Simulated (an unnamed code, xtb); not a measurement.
Relative energy of two isomers of C2F2O

Structure I: `O=C(F)[C]F`, a singlet. Structure II: `O=C=C(F)F`, a singlet. Both are isolated molecules in the gas phase, relaxed with B3LYP/6-31G*; each stands in its lowest conformer found.

Q: Estimate E(II) − E(I) at the level CCSD(T)/def2-TZVPP.

A: Calculated at CCSD(T)/def2-TZVPP: E(II) − E(I) = −1.044 eV, so structure II lies lower.

Level by level:

```
             level      geometry  E(II) − E(I) (eV)  departure from the last row (eV)  job, with rough time for the two
          GFN2-xTB      GFN2-xTB              −2.072                            −1.028                      optimisation
         HF/STO-3G      GFN2-xTB              −1.476                            −0.432              single point, 0.63 s
r2SCAN-D4/def2-SVP      GFN2-xTB              −1.340                            −0.296               single point, 4.8 s
      B3LYP/6-31G*  B3LYP/6-31G*              −1.139                            −0.094                optimisation, 69 s
     HF/def2-TZVPP  B3LYP/6-31G*              −0.734                            +0.311           part of the CCSD(T) run
    MP2/def2-TZVPP  B3LYP/6-31G*              −1.233                            −0.189           part of the CCSD(T) run
CCSD(T)/def2-TZVPP  B3LYP/6-31G*              −1.044                                               single point, 2.6 min
```

As drawn, II has 1 C=C in place of 1 C–C.

The levels shown agree on the order. The largest departure from CCSD(T)/def2-TZVPP is that of GFN2-xTB, 1.028 eV.

With harmonic frequencies from B3LYP/6-31G* (ideal gas, rigid rotor, one conformer each, 298.15 K, 1 atm): the zero-point term adds +0.038 eV; ΔH is −1.007 and ΔG −0.982 eV.

The correlated steps freeze 5 core orbitals. Mirror images aren't counted in ΔG. Programs: unnamed code, xtb 6.7.1; the last row on 1 thread of Intel(R) Xeon(R) Processor @ 2.50GHz (Skylake/Cascade Lake) on a shared host.

Wall-clock times with 5 atoms in the input: unnamed code (10 runs), 0.25 s to 1.8 min each. They ran on one thread of Intel Xeon at 2.5 GHz (Skylake/Cascade Lake). Each time covers all that its run computed. The machines were shared, and the unnamed code was a development build.
